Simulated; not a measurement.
We consider fcc Pd, described by PBE (plane waves, PAW).

A relaxed, unreconstructed slab of the (210) face has 20 atoms, two equal faces of 17.402 Å² each and an energy of -139453.5071 eV. A bulk cell of 10 atoms with the same orientation and in-plane k mesh has -69728.5478 eV. Energies are extrapolated to zero smearing.

Settings: plane-wave cutoff 500 eV, 16×16×1 k mesh (along the axes of the cell as run), Fermi–Dirac smearing 0.1 eV, scalar-relativistic PAW data made under PBE.

Worked out: γ = (E_slab − N E_bulk per atom)/2A = [-139453.5071 − 20 × (-69728.5478/10)]/(2 × 17.402) = 0.1031 eV/Å². With 16.022 J/m² per eV/Å² this is 1.65 J/m², or 1.79 eV per surface cell and face.

The program is an electronic-structure code.
